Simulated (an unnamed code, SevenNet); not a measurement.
# Lattice parameter c of α-phase B at several levels of theory

No measured value is used here.

```tsv
level (code)	value (Å)
SevenNet-l3i5	12.547
LDA (unnamed code)	12.393
PBE (unnamed code)	12.546
revPBE (unnamed code)	12.607
PBE-D4 (unnamed code)	12.463
PBEsol-D3(BJ) (unnamed code)	12.437
r²SCAN-D4 (unnamed code)	12.484
r²SCAN+rVV10 (unnamed code)	12.505
HSE06 (unnamed code)	12.495
Hartree–Fock (unnamed code)	12.604
```

Cutoffs and k meshes differ between the levels. The unnamed code's density-functional and Hartree–Fock values are scalar-relativistic unless marked +SOC, with PAW data made under PBE.

Machine-learned potentials (SevenNet-l3i5) are trained on DFT data: a solid inside that data is no test of them.

The unnamed code is a program for electronic structure.
